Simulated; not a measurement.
Input file:

```yaml
crystal:
  periodic: [false, false, false]
  atoms:
    - { symbol: Al, position_ang: [0.0, 0.0, 0.0] }
    - { symbol: C, position_ang: [0.0, 0.0, 2.32] }
    - { symbol: H, position_ang: [-0.9996, -0.3092, 2.6905] }
    - { symbol: H, position_ang: [0.7676, -0.7111, 2.6905] }
    - { symbol: H, position_ang: [0.232, 1.0203, 2.6905] }
    - { symbol: H, position_ang: [1.351, 0.0, -0.78] }
    - { symbol: H, position_ang: [-1.351, 0.0, -0.78] }
    - { symbol: P, position_ang: [-0.3304, -2.426, 0.8135] }
    - { symbol: H, position_ang: [-0.8976, -3.2031, -0.2309] }
    - { symbol: H, position_ang: [0.9248, -2.9767, 1.1843] }
    - { symbol: H, position_ang: [-0.178, -1.3067, 2.0368] }
basis:
  gaussian: { orbitals: "6-31G*" }
hamiltonian:
  xc: { name: BHLYP }
  dispersion: d4
relax:
  f_tol: 0.15
  max_steps: 25
  restrain:
    - { distance: [0, 7], at: 3.48, k: 30.0 }
    - { distance: [10, 1], at: 2.31, k: 30.0 }
    - { distance: [0, 1], at: 1.97, k: 30.0 }
    - { distance: [10, 7], at: 1.42, k: 30.0 }
output:
  orbitals: {}
```

Launched with:

```bash
$ dft run input.yaml --threads 1 --pin off --max-ram 2048MiB --backend cpu --events-out ev --progress --plain --runs-dir out
```

Hardware: 1 thread of Intel(R) Xeon(R) 6975P-C (Granite Rapids) (shared host).

Q: Roughly how long does this run take, and how much memory?

A: 19 s, with a peak of 0.16 GiB, for 9 ionic steps.
